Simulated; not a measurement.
Ideal-gas functions of `C=COC=O` at 800 K and 1 bar, from a frequency run at PBE0-D4/def2-TZVP.

Molar mass 72.06 g/mol, point group Cs (symmetry number 1), electronic degeneracy 1, moments of inertia 47.194, 105.717, 152.911 u Å². Harmonic wavenumbers (cm⁻¹, unscaled): 94, 266, 280, 470, 739, 809, 887, 931, 1005, 1039, 1117, 1242, 1373, 1407, 1432, 1703, 1840, 3057, 3192, 3223, 3312.

Use S(trans) = R[1.5 ln M + 2.5 ln T − 1.1517]; rotational temperatures θ = 24.2544 K / I; S(rot) = R[ln(√π/σ · √(T³/θAθBθC)) + 1.5]; for each mode x = 1.438777 ν̃/T, S = R[x/(eˣ − 1) − ln(1 − e⁻ˣ)] and H = RT x/(eˣ − 1); 1 cm⁻¹ = 0.0119627 kJ/mol; R = 8.31446 J/(mol·K).

**Question.** By hand: the entropy, in J/(mol·K).

**Answer.** Translation 182.7. Rotation: θ = 0.5139, 0.2294, 0.1586 K, giving 117.1. Vibration, mode by mode: 23.10, 14.52, 14.11, 9.96, 6.54, 5.89, 5.26, 4.94, 4.44, 4.23, 3.79, 3.17, 2.63, 2.51, 2.42, 1.65, 1.35, 0.22, 0.18, 0.17, 0.15, in all 111.2. Electronic 0.0. Sum 411.0 J/(mol·K).

**Question.** By hand: H − E and G − E in kJ/mol, counted from the electronic energy.

**Answer.** Zero-point energy ½ × 29418 × 0.0119627 = 176.0; thermal vibration 47.2; translation, rotation and pV give 4 RT = 26.6. H − E = 249.8 kJ/mol, and G − E = 249.8 − 800 × 411.0/1000 = -79.0 kJ/mol.

Vibration gives 27 % of the entropy, 23.1 J/(mol·K) of it from the mode under 150 cm⁻¹: soft modes count most, and the harmonic formula is weakest for them. The sum counts one conformer and one mirror image; others add a mixing term.

Wall-clock times of runs on this molecule (9 atoms): PBE0-D4/def2-TZVP relaxation, 28 s; PBE0-D4/def2-TZVP vibrational analysis, 2.3 min. They ran on 2 threads of Arm Neoverse V1. The hosts were shared, and the program was a development build.
